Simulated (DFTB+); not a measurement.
# C3H4O2 (SMILES OC1=CCO1) at DFTB2

What is the energy change on altering one bond length of C3H4O2 at DFTB2? 

The calculation is run with DFTB+ 25.1.

5 further runs of the same task are left out: 5 set aside as unsound or not needed.

### 1 The molecule

C3H4O2: 9 atoms, total charge 0, spin state singlet. As SMILES, `OC1=CCO1`. Geometry: relaxed at GFN2-xTB. This is one conformer, not always the lowest.

Bond lengths: O1–C2 1.329 Å, C2–C3 1.336 Å, C3–C4 1.506 Å, C2–O5 1.381 Å, C4–O5 1.450 Å, O1–H6 0.966 Å, C3–H7 1.064 Å, C4–H8 1.089 Å, C4–H9 1.089 Å. Some angles: O1–C2–C3 139.1°, O1–C2–O5 123.1°, C3–C2–O5 97.9°, C2–C3–C4 86.9°, C3–C4–O5 87.7°, C2–O5–C4 87.5°, C2–O1–H6 108.8°, C2–C3–H7 137.8°, C4–C3–H7 135.3°, C3–C4–H8 117.2°.

### 2 Energy and forces at DFTB2

dftb_in.hsd reads:

```
Geometry = GenFormat {
  9 C
  O C H
     1  1      0.153000      1.936560     -0.793370
     2  2      0.093860      0.706430     -0.294640
     3  2      0.916640     -0.304110     -0.001550
     4  2     -0.303300     -1.055750      0.462250
     5  1     -1.086890      0.110250      0.101930
     6  3     -0.739450      2.304240     -0.821010
     7  3      1.958530     -0.513810     -0.057930
     8  3     -0.607160     -1.921830     -0.124280
     9  3     -0.385240     -1.261990      1.528590
}

Hamiltonian = DFTB {
  SCC = Yes
  SlaterKosterFiles = Type2FileNames {
    Prefix = "slakos/"
    Separator = ""
    Suffix = ".spl"
    LowerCaseTypeName = Yes
  }
  MaxAngularMomentum {
    O = "p"
    C = "p"
    H = "s"
  }
  SCCTolerance = 1e-08
  MaxSCCIterations = 300
  Filling = Fermi {
    Temperature [Kelvin] = 300
  }
  SpinPolarisation = Colinear {
    UnpairedElectrons = 0
  }
  SpinConstants {
    ShellResolvedSpin = No
    O = -0.028
    C = -0.023
    H = -0.072
  }
}

Analysis {
  PrintForces = Yes
}

Options {
  WriteResultsTag = Yes
}

InputVersion = 25.1
```

Run with:

```console
$ dftb+ > dftb.out
```

Output:

```text
|  DFTB+ development version (commit: a23bfb2)

Reading input file 'dftb_in.hsd'
Parser version: 14

--------------------------------------------------------------------------------
Reading SK-files:
./slakos/oo.spl
./slakos/oc.spl
./slakos/oh.spl
./slakos/cc.spl
./slakos/ch.spl
./slakos/hh.spl
Done.

Processed input in HSD format written to 'dftb_pin.hsd'

Starting initialization...
--------------------------------------------------------------------------------
OpenMP threads:              1
Chosen random seed:          1714116143
Current stacksize:           unlimited
Mode:                        Static calculation
Self consistent charges:     Yes
SCC-tolerance:                 0.100000E-07
Max. scc iterations:                    300
Shell resolved Hubbard:      No
Spin polarisation:           Yes
Nr. of up electrons:            14.000000
Nr. of down electrons:          14.000000
Periodic boundaries:         No
Electronic solver:           Relatively robust
Mixer:                       Broyden mixer
Mixing parameter:                  0.200000
Nr. of chrg. vec. in memory:            300
Max. SCC-cycles:                        300
Electronic temperature:              0.950045E-03 H      0.258520E-01 eV
Initial charges:             Set automatically (system chrg:   0.000E+00)
Included shells:             O:  s, p
                             C:  s, p
                             H:  s
Spin coupling constants:     O   1(s)-1(s):  -0.280000E-01
                             O   1(s)-2(p):  -0.280000E-01
                             O   2(p)-1(s):  -0.280000E-01
                             O   2(p)-2(p):  -0.280000E-01
                             C   1(s)-1(s):  -0.230000E-01
                             C   1(s)-2(p):  -0.230000E-01
                             C   2(p)-1(s):  -0.230000E-01
                             C   2(p)-2(p):  -0.230000E-01
                             H   1(s)-1(s):  -0.720000E-01
Extra options:
                             Mulliken analysis
                             Force calculation
Force type                   original

--------------------------------------------------------------------------------

***  Geometry step: 0

 iSCC Total electronic   Diff electronic      SCC error
    1   -0.13580681E+02    0.00000000E+00    0.66027430E+00
    2   -0.13590330E+02   -0.13580681E+02    0.14020271E+00
    3   -0.13593402E+02   -0.96489550E-02    0.90987303E-01
    4   -0.13595420E+02   -0.30720978E-02    0.13119520E-01
    5   -0.13595500E+02   -0.20180920E-02    0.32040264E-02
    6   -0.13595503E+02   -0.79198101E-04    0.14472422E-02
    7   -0.13595504E+02   -0.35995509E-05    0.18058975E-03
    8   -0.13595504E+02   -0.12575173E-05    0.78746150E-04
    9   -0.13595504E+02   -0.34418481E-07    0.45710074E-04
   10   -0.13595504E+02   -0.22972806E-08    0.22526211E-05
   11   -0.13595504E+02   -0.78522078E-09    0.12659220E-05
   12   -0.13595504E+02   -0.77626794E-12    0.48003730E-06
   13   -0.13595504E+02   -0.29309888E-12    0.19872735E-07
   14   -0.13595504E+02   -0.67501560E-13    0.51383848E-08

Total Energy:                      -13.2137855287 H         -359.5654 eV
Extrapolated to 0K:                -13.2137855287 H         -359.5654 eV
Total Mermin free energy:          -13.2137855287 H         -359.5654 eV
Force related energy:              -13.2137855287 H         -359.5654 eV

--------------------------------------------------------------------------------
--------------------------------------------------------------------------------
SCC                                    +       0.01 ( 84.8%)       0.03 ( 93.1%)
--------------------------------------------------------------------------------
Missing                                +       0.00 ( 15.2%)       0.00 (  6.9%)
Total                                  =       0.01 (100.0%)       0.03 (100.0%)
--------------------------------------------------------------------------------
```

detailed.out:

```text
Fermi distribution function

Calculation with static geometry

********************************************************************************
 iSCC Total electronic   Diff electronic      SCC error
   14   -0.13595504E+02   -0.67501560E-13    0.51383848E-08
********************************************************************************

 Total charge:     0.00000000

 Atomic gross charges (e)
 Atom           Charge
    1      -0.36144653
    2       0.44453345
    3      -0.41417566
    4       0.13122232
    5      -0.32418637
    6       0.31401149
    7       0.11962899
    8       0.04519413
    9       0.04521819

Nr. of electrons (up):     14.00000000
Atom populations (up)
 Atom       Population
    1       3.18072327
    2       1.77773327
    3       2.20708783
    4       1.93438884
    5       3.16209318
    6       0.34299426
    7       0.44018550
    8       0.47740293
    9       0.47739091

l-shell populations (up)
 Atom Sh.   l       Population
    1   1   0       0.85138304
    1   2   1       2.32934023
    2   1   0       0.53421943
    2   2   1       1.24351384
    3   1   0       0.61369646
    3   2   1       1.59339137
    4   1   0       0.60075902
    4   2   1       1.33362982
    5   1   0       0.87753112
    5   2   1       2.28456207
    6   1   0       0.34299426
    7   1   0       0.44018550
    8   1   0       0.47740293
    9   1   0       0.47739091

Orbital populations (up)
 Atom Sh.   l   m       Population  Label
    1   1   0   0       0.85138304  s
    1   2   1  -1       0.67195863  p_y
    1   2   1   0       0.89253400  p_z
    1   2   1   1       0.76484759  p_x
    2   1   0   0       0.53421943  s
    2   2   1  -1       0.37640369  p_y
    2   2   1   0       0.45168945  p_z
    2   2   1   1       0.41542070  p_x
    3   1   0   0       0.61369646  s
    3   2   1  -1       0.50695888  p_y
    3   2   1   0       0.64085483  p_z
    3   2   1   1       0.44557766  p_x
    4   1   0   0       0.60075902  s
    4   2   1  -1       0.41048756  p_y
    4   2   1   0       0.46903952  p_z
    4   2   1   1       0.45410274  p_x
    5   1   0   0       0.87753112  s
    5   2   1  -1       0.65544037  p_y
    5   2   1   0       0.87969392  p_z
    5   2   1   1       0.74942778  p_x
    6   1   0   0       0.34299426  s
    7   1   0   0       0.44018550  s
    8   1   0   0       0.47740293  s
    9   1   0   0       0.47739091  s

Nr. of electrons (down):     14.00000000
Atom populations (down)
 Atom       Population
    1       3.18072327
    2       1.77773327
    3       2.20708783
    4       1.93438884
    5       3.16209318
    6       0.34299426
    7       0.44018550
    8       0.47740293
    9       0.47739091

l-shell populations (down)
 Atom Sh.   l       Population
    1   1   0       0.85138304
    1   2   1       2.32934023
    2   1   0       0.53421943
    2   2   1       1.24351384
    3   1   0       0.61369646
    3   2   1       1.59339137
    4   1   0       0.60075902
    4   2   1       1.33362982
    5   1   0       0.87753112
    5   2   1       2.28456207
    6   1   0       0.34299426
    7   1   0       0.44018550
    8   1   0       0.47740293
    9   1   0       0.47739091

Orbital populations (down)
 Atom Sh.   l   m       Population  Label
    1   1   0   0       0.85138304  s
    1   2   1  -1       0.67195863  p_y
    1   2   1   0       0.89253400  p_z
    1   2   1   1       0.76484759  p_x
    2   1   0   0       0.53421943  s
    2   2   1  -1       0.37640369  p_y
    2   2   1   0       0.45168945  p_z
    2   2   1   1       0.41542070  p_x
    3   1   0   0       0.61369646  s
    3   2   1  -1       0.50695888  p_y
    3   2   1   0       0.64085483  p_z
    3   2   1   1       0.44557766  p_x
    4   1   0   0       0.60075902  s
    4   2   1  -1       0.41048756  p_y
    4   2   1   0       0.46903952  p_z
    4   2   1   1       0.45410274  p_x
    5   1   0   0       0.87753112  s
    5   2   1  -1       0.65544037  p_y
    5   2   1   0       0.87969392  p_z
    5   2   1   1       0.74942778  p_x
    6   1   0   0       0.34299426  s
    7   1   0   0       0.44018550  s
    8   1   0   0       0.47740293  s
    9   1   0   0       0.47739091  s

Spin  up
Fermi level:                        -0.0829067190 H           -2.2560 eV
Band energy:                        -6.3780159829 H         -173.5546 eV
TS:                                  0.0000000000 H            0.0000 eV
Band free energy (E-TS):            -6.3780159829 H         -173.5546 eV
Extrapolated E(0K):                 -6.3780159829 H         -173.5546 eV
Input / Output electrons (up):     14.0000000000     14.0000000000

Spin  down
Fermi level:                        -0.0829067190 H           -2.2560 eV
Band energy:                        -6.3780159829 H         -173.5546 eV
TS:                                  0.0000000000 H            0.0000 eV
Band free energy (E-TS):            -6.3780159829 H         -173.5546 eV
Extrapolated E(0K):                 -6.3780159829 H         -173.5546 eV
Input / Output electrons (down):     14.0000000000     14.0000000000

Energy H0:                         -13.6195542720 H         -370.6069 eV
Energy SCC:                          0.0240498539 H            0.6544 eV
Energy SPIN:                         0.0000000000 H            0.0000 eV
Total Electronic energy:           -13.5955044181 H         -369.9525 eV
Repulsive energy:                    0.3817188894 H           10.3871 eV
Total energy:                      -13.2137855287 H         -359.5654 eV
Extrapolated to 0:                 -13.2137855287 H         -359.5654 eV
Total Mermin free energy:          -13.2137855287 H         -359.5654 eV
Force related energy:              -13.2137855287 H         -359.5654 eV

Non-constrained calculation

SCC converged

Total Forces
    1      0.009223609757      0.010484866444     -0.005434633510
    2      0.003343152860      0.045776255343     -0.018702689205
    3      0.017411937585     -0.028620074049      0.009085957840
[... 5 lines of this table left out ...]
    9     -0.001755753516     -0.004445941967      0.012881459217

Maximal derivative component:        0.484452E-01 au

Dipole moment:   -0.23325067    0.15857680   -0.03249321 au
Dipole moment:   -0.59286411    0.40306206   -0.08258950 Debye
```

Run time: 0.08 s. Hardware: 1 thread of Intel Xeon Platinum 8375C at 2.90GHz (Ice Lake), shared host.

[end of part 1 of 2]
